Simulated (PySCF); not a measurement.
Run record for `C#CCCC=O`: PBE0/def2-SVPD, TDA, 3 singlets.

Method: TDA PBE0/def2-SVPD, vertical, gas phase, core orbitals frozen in the response (PySCF 2.14.0, density-fitted response routines). Geometry: GFN2-xTB. The command runs a driver script over a list of jobs; the input below is this job's line of settings and its coordinates in Å.

Command:
```bash
OMP_NUM_THREADS=1 python probes_run.py task.json out
```

Input:
```
{"job": {"kind": "uv", "xc": "PBE0", "basis": "def2-SVPD", "nstates": 3, "ntriplets": 2, "tda": true}, "charge": 0, "multiplicity": 1}
C      2.817441     0.107996     0.245449
C      1.690308     0.262152    -0.124912
C      0.316393     0.427573    -0.549143
C     -0.639695    -0.361582     0.349050
C     -2.071214    -0.207330    -0.070120
O     -2.462279     0.447356    -0.993810
H      3.810491    -0.016219     0.558962
H      0.051470     1.487973    -0.520485
H      0.210877     0.085834    -1.582365
H     -0.552104    -0.033709     1.389115
H     -0.393226    -1.427339     0.332910
H     -2.777264    -0.773390     0.571711
```

**Question.** Predict the output.

**Answer.** 
```
coarse grid: 10240 points
cycle   1  E = -268.6113233084  dE =  8.116e-01  |g| = 7.467e-01  |ddm| = 9.493e+00
cycle   2  E = -268.2527297650  dE =  3.586e-01  |g| = 1.537e+00  |ddm| = 3.445e+00
cycle   3  E = -268.7287246795  dE = -4.760e-01  |g| = 1.354e-01  |ddm| = 2.077e+00
cycle   4  E = -268.7330215376  dE = -4.297e-03  |g| = 4.500e-02  |ddm| = 3.568e-01
cycle   5  E = -268.7335110518  dE = -4.895e-04  |g| = 1.000e-02  |ddm| = 1.138e-01
cycle   6  E = -268.7335276307  dE = -1.658e-05  |g| = 5.157e-03  |ddm| = 2.254e-02
cycle   7  E = -268.7335333408  dE = -5.710e-06  |g| = 2.055e-03  |ddm| = 8.891e-03
final grid: 99480 points
cycle   8  E = -268.7806912128  dE = -1.354e-05  |g| = 1.140e-02  |ddm| = 1.542e-01
cycle   9  E = -268.7806223778  dE =  6.884e-05  |g| = 2.193e-02  |ddm| = 3.805e-02
cycle  10  E = -268.7807175589  dE = -9.518e-05  |g| = 1.839e-03  |ddm| = 2.286e-02
cycle  11  E = -268.7807183638  dE = -8.048e-07  |g| = 1.680e-04  |ddm| = 2.865e-03
cycle  12  E = -268.7807183674  dE = -3.683e-09  |g| = 1.219e-04  |ddm| = 6.027e-04
cycle  13  E = -268.7807183706  dE = -3.141e-09  |g| = 5.345e-05  |ddm| = 2.406e-04
cycle  14  E = -268.7807183713  dE = -6.991e-10  |g| = 8.679e-06  |ddm| = 9.964e-05
converged SCF energy = -268.7807183713

Static polarisability (au): isotropic 60.814, principal 44.260 55.248 82.934

Singlet excitations
state   eV       nm        f      main configurations
  1   4.4059    281.4   0.00024   H->L 0.80, H-2->L 0.19
  2   6.1340    202.1   0.00106   H-1->L 0.99
  3   6.1830    200.5   0.00012   H-2->L 0.78, H->L 0.19

Triplet excitations (Tamm-Dancoff, eV): 3.7376 5.4583
```

The SCF starts on a coarse grid where the log names one; the energy can jump when the final grid takes over, and dE then counts from the start density on the new grid. H and L stand for HOMO and LUMO; the number after each pair is its weight.

**Question.** Give S1 in cm⁻¹ and kJ/mol.

**Answer.** 4.4059 eV × 8065.54 = 35536 cm⁻¹; × 96.485 = 425.1 kJ/mol.

**Question.** Give the mean polarisability as a volume in Å³, and the ratio of the largest to the smallest principal value.

**Answer.** 60.814 au × 0.148185 = 9.01 Å³; 82.934/44.260 = 1.87.

In short: SCF converged in 14 cycles with 171 basis and 602 fitting functions; HOMO -7.58 eV, LUMO -0.94 eV; lowest singlet 4.41 eV; lowest triplet 3.74 eV (Tamm–Dancoff); mean polarisability 60.8 au.

Cost: about 40 s of CPU time on one thread; the machine was shared, so the figure is rough.

Shape of the structure used: `[CH:1]#[C:2][CH2:3][CH2:4][CH:5]=[O:6]`: C2–C3–C4–C5 180°, C3–C4–C5–O6 0°.

One conformer stands for the species.
